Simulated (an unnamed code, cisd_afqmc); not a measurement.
System: NH3, charge 0, singlet. NH3 (SMILES N).
B3LYP-D3(BJ)/def2-TZVP minimum from the unnamed code:
```xyz
4

N      0.0022    -0.0038     0.1116
H     -0.0020     0.9512    -0.2281
H      0.8095    -0.4644    -0.2929
H     -0.8232    -0.4600    -0.2599
```
Charge 0, spin multiplicity 1.

Atomisation energy term by term, kcal/mol (programs: unnamed code, cisd_afqmc). Radicals and triplets start from unrestricted determinants; spin-orbit coupling is neglected. Correlated methods leave the cores frozen. Rows without X2C or -DK are non-relativistic. AFQMC is phaseless with a CISD trial state; ± is one standard error, without the phaseless bias. Outlying blocks are dropped, and bars are widened where a walk drifts. Over all cases where full CI ran beside it in this data, AFQMC minus full CI had a median of +0.1 mEh and passed +0.4 mEh in a tenth of the cases. CBS(X,Y): correlation extrapolated as X^-3, Hartree-Fock from the larger set (Q,5: extrapolated as (X+1)exp(-9√X)). A bracket is a step between two methods taken in the basis named. 'core' is core correlation in cc-pwCVTZ, 'X2C' scalar relativity in cc-pVTZ-DK, both at CCSD(T). For partners of very few electrons the exact lower level stands in for a higher one.

```tsv
term	basis	kcal/mol
Hartree-Fock	CBS(cc-pVQZ,cc-pV5Z)	201.01
CCSD correlation	CBS(cc-pVQZ,cc-pV5Z)	92.55
(T)	CBS(cc-pVQZ,cc-pV5Z)	3.96
CCSDT(Q) - CCSD(T)	cc-pVQZ	0.07
CCSDTQ - CCSDT(Q)	cc-pVDZ	-0.02
core correlation	cc-pwCVTZ	0.71
scalar relativity	X2C, cc-pVTZ-DK	-0.26
minus zero-point energy	B3LYP-D3(BJ)/def2-TZVP, harmonic	-21.44
sum: D0		276.6
```

The step beyond CCSD(T) by other levels: CCSDTQ in cc-pVDZ 0.26; AFQMC/CISD in cc-pVDZ 0.62 ± 0.24; CCSDT(Q) in cc-pVDZ 0.28; AFQMC/CISD in cc-pVTZ 0.36 ± 0.17; CCSDT(Q) in cc-pVTZ 0.10 kcal/mol.
